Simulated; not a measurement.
The input, for the program:

```yaml
crystal:
  periodic: [false, false, false]
  atoms:
    - {symbol: In, position_ang: [0.000000, 0.003647, -0.000094]}
    - {symbol: H, position_ang: [0.000000, 2.355486, -0.069082]}
    - {symbol: H, position_ang: [0.000000, -1.412092, -0.883046]}
    - {symbol: H, position_ang: [0.000000, -1.358833, 0.962794]}
basis:
  gaussian: {orbitals: def2-SVP}
total_charge: 1
magnetization: {spin_polarized: false, initial_magnetization: 1}
hamiltonian: {pseudopotentials: {relativity: none}}
correlation: {method: ccsdt_q, electrons: outside_noble_gas}
accuracy: high
output: {forces: true}
```

```sh
$ dft run in.yaml --threads 1 --pin off --events-out ev --progress --plain --max-ram 2393MiB
```

Log:

```
969 factors; integrals over basis functions are off by at most 2.1e-9 eV
mean field evaluation 1: about -5183.0929 eV, gradient 6.8e0 eV
mean field evaluation 2: about -5183.0997 eV, gradient 6.8e0 eV
mean field evaluation 4: about -5183.4599 eV, gradient 5.9e-1 eV
mean field evaluation 8: about -5183.4603 eV, gradient 2.1e-4 eV
mean field evaluation 16: about -5183.4541 eV, gradient 8.2e-2 eV
mean field evaluation 32: about -5181.7722 eV, gradient 8.5e0 eV
mean field evaluation 64: about -5182.3587 eV, gradient 3.5e-1 eV
mean field -5183.46033990 eV, -190.4886540156 hartree, gradient 1.6e-8 eV, S^2 0.750000; 5 other end points of the search recorded, 0 dependent functions left out
mean field evaluation 96: about -5183.7254 eV, gradient 6.9e-1 eV
mean field evaluation 128: about -5184.0419 eV, gradient 7.3e-6 eV
mean field evaluation 160: about -5183.6325 eV, gradient 3.7e-2 eV
...
cycle  24  -2.60390487 eV  change    6.3e-8 eV  update   3.9e-8
cycle  25  -2.60390481 eV  change    6.2e-8 eV  update   2.3e-8
cycle  26  -2.60390481 eV  change   5.1e-10 eV  update   2.6e-8
cycle  27  -2.60390479 eV  change    1.8e-8 eV  update   1.3e-8
cycle  28  -2.60390479 eV  change    4.4e-9 eV  update   8.3e-9
cycle  29  -2.60390479 eV  change   -4.6e-9 eV  update   5.7e-9
cycle  30  -2.60390480 eV  change   -6.6e-9 eV  update   4.0e-9
cycle  31  -2.60390480 eV  change   -2.1e-9 eV  update   2.2e-9
cycle  32  -2.60390480 eV  change  -8.3e-10 eV  update   1.1e-9
cycle  33  -2.60390480 eV  change  -8.6e-11 eV  update  4.2e-10
perturbative correction -0.00131866 eV, -0.0000484600 hartree
the calculation of the forces begins
Total energy: -5186.06556336 eV, -190.5843942121 hartree
Atom 0 at     0.000000     0.003647    -0.000094 Å, force     0.000000     6.096807    -0.177218 eV/Å
Atom 1 at     0.000000     2.355486    -0.069082 Å, force    -0.000000    -2.442576     0.071717 eV/Å
Atom 2 at     0.000000    -1.412092    -0.883046 Å, force     0.000000    -1.864403    -1.246002 eV/Å
Atom 3 at     0.000000    -1.358833     0.962794 Å, force    -0.000000    -1.789827     1.351503 eV/Å
Dipole moment:    -0.000000    -0.169472     0.004907 e Å
```

Forces (eV/Å):
```
In   0.000  6.097 -0.177
H    0.000 -2.443  0.072
H    0.000 -1.864 -1.246
H    0.000 -1.790  1.352
```

Ran on 1 thread of Arm Neoverse V2, shared host: 33 s wall, 0.64 GiB peak host memory.
